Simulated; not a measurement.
**Structure relaxation of MgZn3S4**

All numbers below come from an electronic-structure code, DFT PBE, scalar-relativistic, plane waves, PAW. Cutoff 420 eV, Γ-centred k mesh, Gaussian smearing, no spin polarisation in the final step.

MgZn3S4 was placed on the sites of a reported BaMg4Si3 cell (P4/mmm, No. 123), with Mg in place of Ba, Zn in place of Si, S in place of Mg, at a guessed volume.

```xyz
8
Lattice="4.5247 0.0000 0.0000 0.0000 4.5247 0.0000 0.0000 0.0000 8.4529" Properties=species:S:1:pos:R:3 pbc="T T T"
Mg    0.0000    0.0000    0.0000
Zn    0.0000    0.0000    4.2265
Zn    2.2624    2.2624    1.2062
Zn    2.2624    2.2624    7.2467
S     0.0000    2.2624    2.6846
S     2.2624    0.0000    2.6846
S     0.0000    2.2624    5.7683
S     2.2624    0.0000    5.7683
```

Cell and atoms relax at zero pressure; the relaxation can't lower the symmetry of the start. After a coarse first stage the cell is made exact in the group found at 0.06 Å.

Energies over the elements count from the elements' standard structures at the same level, with no empirical corrections.

Describe the relaxed structure.

It keeps P4/mmm (No. 123), but not the shape of the type it started on. Conventional cell: a = 4.700 Å, c = 6.921 Å. Mg is coordinated by 8 S at 2.92 Å (next Zn at 3.46 Å); Zn on Wyckoff site b (1 atom of the primitive cell) is coordinated by 8 S at 2.92 Å (next Mg at 3.46 Å); Zn on Wyckoff site h (2 atoms of the primitive cell) has 4 S at 2.35 Å; S has 2 Zn at 2.35 Å.

```cif
data_structure
_symmetry_space_group_name_H-M 'P4/mmm'
_symmetry_Int_Tables_number 123
_cell_length_a 4.7002
_cell_length_b 4.7002
_cell_length_c 6.9208
_cell_angle_alpha 90.000
_cell_angle_beta 90.000
_cell_angle_gamma 90.000
_cell_volume 152.89
loop_
_atom_site_label
_atom_site_type_symbol
_atom_site_symmetry_multiplicity
_atom_site_Wyckoff_symbol
_atom_site_fract_x
_atom_site_fract_y
_atom_site_fract_z
_atom_site_occupancy
Mg1 Mg 1 a 0.00000 0.00000 0.00000 1
Zn1 Zn 1 b 0.00000 0.00000 0.50000 1
Zn2 Zn 2 h 0.50000 0.50000 0.25894 1
S1 S 4 i 0.00000 0.50000 0.25015 1
```

What are its volume, energy, density and gap?

The volume per atom is 19.11 Å³ and the density is 3.79 g/cm³. The energy over the elements is -0.25 eV/atom. The gap on the 8×8×6 mesh is 0 eV (a metal).

The final run used a 8×8×6 mesh on its 8-atom cell and 0.10 eV smearing. The k mesh leaves about 4 meV/atom of noise in metals. Symmetry constrained the relaxation, so the result can be a saddle point. The steps took about 5 core-minutes in all.